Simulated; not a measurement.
# Molecular dynamics of H$_{7}$PSi

Input file:

```yaml
crystal:
  periodic: [false, false, false]
  atoms:
    - { symbol: Si, position_ang: [-0.128607, 0.117348, -0.060568] }
    - { symbol: H, position_ang: [0.046119, -0.957863, 1.333041] }
    - { symbol: H, position_ang: [1.266155, 0.556871, 0.311366] }
    - { symbol: H, position_ang: [-0.76036, 1.39789, -0.546422] }
    - { symbol: H, position_ang: [-0.125949, -0.966193, -1.074223] }
    - { symbol: P, position_ang: [-2.703841, -0.23087, 0.666024] }
    - { symbol: H, position_ang: [-2.804028, -1.322096, 1.602159] }
    - { symbol: H, position_ang: [-2.66841, 0.762114, 1.703656] }
    - { symbol: H, position_ang: [-0.945479, -0.6693, 1.198266] }
basis:
  gaussian: { orbitals: cc-pVDZ }
hamiltonian:
  xc: b3lyp
  dispersion: d4
md:
  timestep: 0.5
  n_steps: 200
  ensemble: nve
  temperature: 100.0
  initial_velocities: maxwell_boltzmann
  seed: 11812
```

Run as:

```bash
$ dft run input.yaml --threads 1 --pin off --max-ram 2048MiB --backend cpu --events-out ev --progress --plain --runs-dir out
```

It starts at the highest image of a converged band. Of that band: A structure lower than the first end lies on the path between it and the top, so the climb from that side starts below the end, which may itself be a saddle point or a shallow side well. Neighbouring images differ by up to 2.9 eV, so the band resolves the path poorly. A vibrational analysis at the climbing image gives one clearly imaginary mode, 1573i cm⁻¹: a first-order saddle point.

Output, in part (step lines, the closing report, with atoms numbered from 0):

```
md step     0: t =     0.00 fs  T =   100.0 K  F+E_penalty+E_count = -17277.98717565 eV  E_kin = 0.090482 eV  conserved = -17277.89669365 eV  (23 SCF iters)
md step     1: t =     0.50 fs  T =   100.4 K  F+E_penalty+E_count = -17277.98755685 eV  E_kin = 0.090870 eV  conserved = -17277.89668682 eV  (23 SCF iters)
md step     2: t =     1.00 fs  T =   101.2 K  F+E_penalty+E_count = -17277.98821073 eV  E_kin = 0.091542 eV  conserved = -17277.89666836 eV  (23 SCF iters)
md step     3: t =     1.50 fs  T =   102.6 K  F+E_penalty+E_count = -17277.98944114 eV  E_kin = 0.092802 eV  conserved = -17277.89663956 eV  (23 SCF iters)
md step     4: t =     2.00 fs  T =   105.1 K  F+E_penalty+E_count = -17277.99172298 eV  E_kin = 0.095121 eV  conserved = -17277.89660215 eV  (23 SCF iters)
md step     5: t =     2.50 fs  T =   109.5 K  F+E_penalty+E_count = -17277.99567402 eV  E_kin = 0.099115 eV  conserved = -17277.89655878 eV  (24 SCF iters)
md step     6: t =     3.00 fs  T =   116.6 K  F+E_penalty+E_count = -17278.00201996 eV  E_kin = 0.105508 eV  conserved = -17277.89651146 eV  (24 SCF iters)
md step     7: t =     3.50 fs  T =   127.2 K  F+E_penalty+E_count = -17278.01156324 eV  E_kin = 0.115101 eV  conserved = -17277.89646182 eV  (24 SCF iters)
[... lines left out ...]
Total energy: -17279.91050715 eV, -635.0249983937 hartree
Atom 0 at    -0.433114     0.469763    -0.393014 Å, force    -1.387586    -2.163430    -0.282269 eV/Å
Atom 1 at     4.454282    -8.046092     8.472691 Å, force     0.020621    -0.025689    -0.066758 eV/Å
Atom 2 at     0.297557     0.549827     0.884738 Å, force     0.404227     0.779993     0.089421 eV/Å
Atom 3 at    -0.264545     1.286187    -1.621477 Å, force    -0.206745     1.026195     0.400308 eV/Å
Atom 4 at     0.162694    -0.737122    -1.067764 Å, force    -0.163394    -0.345134     0.337451 eV/Å
Atom 5 at    -2.761457    -0.140332     0.512673 Å, force     2.217660     1.204214    -0.232464 eV/Å
Atom 6 at    -1.961622    -0.292124     1.705394 Å, force    -0.173400    -0.757804     0.008919 eV/Å
Atom 7 at    -2.669204     1.223435     0.975394 Å, force    -0.690750     0.255966    -0.321360 eV/Å
Atom 8 at     4.243508    -7.783759     9.153675 Å, force    -0.020633     0.025691     0.066752 eV/Å
Dipole moment:     0.080709     0.171406     0.071903 e Å
```

The steps, from the saved trajectory:

```csv
time (fs),T (K),potential energy less start (eV),conserved less start (meV/atom)
0,100,0.000,0.00
3,117,-0.015,0.02
6,269,-0.152,0.05
9,706,-0.548,0.01
12,1421,-1.196,-0.10
15,2082,-1.794,-0.07
18,2547,-2.214,-0.01
21,2839,-2.479,-0.05
24,2951,-2.581,-0.11
27,2925,-2.556,-0.09
30,2822,-2.463,-0.01
33,2714,-2.365,0.01
36,2618,-2.279,-0.05
39,2492,-2.165,-0.09
42,2355,-2.041,-0.06
45,2279,-1.971,0.03
48,2385,-2.068,0.02
51,2626,-2.286,-0.07
54,2813,-2.456,-0.11
57,2866,-2.503,-0.07
60,2806,-2.449,-0.01
63,2699,-2.352,-0.02
66,2624,-2.284,-0.05
69,2637,-2.296,-0.08
72,2615,-2.276,-0.04
75,2521,-2.191,0.00
78,2411,-2.091,-0.05
81,2324,-2.013,-0.04
84,2430,-2.109,-0.04
87,2626,-2.286,-0.03
90,2716,-2.368,-0.04
93,2636,-2.296,-0.10
96,2395,-2.078,-0.08
99,2217,-1.915,0.00
```

The run went to its last step. The conserved energy stayed within 0.14 meV per atom of its start (net change -0.05 meV per atom), so the integration is sound. The kinetic energy rose, since the run started high on the potential surface and went downhill. It ends in pieces (H2 + H5PSi), so much of that is their flight and rotation, not heat. A run of 0.1 ps of so small a system gives no equilibrium averages. The orbitals stay closed-shell, which can raise the energy where a bond breaks towards radicals; this wasn't checked here.

Between its relaxed ends the band would form Si1–P6, H2–H9 and break Si1–H2, P6–H9. These pairs go: Si1–P6 2.70 → 2.57 Å, H2–H9 1.04 → 0.76 Å, Si1–H2 1.77 → 13.23 Å, P6–H9 1.89 → 13.50 Å. In the last frame they stand as after the step (other bonds may differ from the relaxed reactants and products). Also parted: Si1–H9 1.69 → 13.46 Å. It ends as H2 + H5PSi. Pairs count as bonded within 1.25 times the sum of covalent radii (0.12 Å more for H–H).

Last frame:

```xyz
9
Properties=species:S:1:pos:R:3
Si -0.433 0.470 -0.393
H 4.454 -8.046 8.473
H 0.298 0.550 0.885
H -0.265 1.286 -1.621
H 0.163 -0.737 -1.068
P -2.761 -0.140 0.513
H -1.962 -0.292 1.705
H -2.669 1.223 0.975
H 4.244 -7.784 9.154
```

Time of the run: 5.2 min on 1 thread of Intel(R) Xeon(R) Platinum 8488C (Sapphire Rapids) (shared host), peak memory 0.14 GiB.
